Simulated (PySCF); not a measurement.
Consider methylenecyclopropane, `C=C1CC1` (C4H6). Numbering: `[CH2:1]=[C:2]1[CH2:3][CH2:4]1` These are map numbers, not IUPAC locants.

These are calculated values, ωB97X-D3(BJ)/ma-def2-TZVP in PySCF (grid level 2) at geometries from PBE0-D3(BJ)/def2-SVP. The prefix ma- adds one diffuse s and one diffuse p function on all atoms but H. ωB97X-D3(BJ) is ωB97X-V with D3(BJ) in place of VV10. Thermal corrections: PBE0-D3(BJ)/def2-SVP frequencies, unscaled, ideal gas at 298.15 K and 1 bar, quasi-RRHO entropy.

Q: What are the vertical and the adiabatic ionisation energy for forming the radical cation?

A: 9.71 eV vertical and 9.27 eV adiabatic, the latter with zero-point energy.

Q: Where does the unpaired spin of the relaxed radical cation sit?

A: C1 (alkene carbon) 0.48, C2 (alkene carbon) 0.35 (intrinsic atomic orbital populations).

Q: What oxidation potential follows in DMSO (IEF-PCM), given that Fc+/Fc comes at 4.53 V absolute with this functional and basis?

A: In the gas phase ΔG of oxidation is 9.248 eV, and solvation is -8.1 kJ/mol for the parent and -248.2 kJ/mol for the product, so the absolute potential is 6.76 V, or 2.23 V against Fc+/Fc. Fc+/Fc in DMSO, 4.53 V, is ωB97X-D3(BJ)/ma-def2-TZVP on PBE0-D3(BJ)/def2-SVP structures with GFN2-xTB thermal terms. Benchmark calculations put it near 5.0 V in acetonitrile and DMSO, so it is about 0.5 V low, and the value against it can read up to that much too high. The solvent is electrostatics only, on gas-phase structures; the absolute scale refers to an electron at rest in vacuum.

Q: How far is −ε(HOMO) from the vertical value by ΔSCF?

A: −ε(HOMO) = 9.81 eV, which is 0.10 eV above the ΔSCF value.

Time and hardware: the PySCF run behind this (10 atoms in its input) needed 9.6 min on one thread of Arm Neoverse N1, with a peak memory of 0.66 GiB. The host was shared with other jobs, which can slow a run.
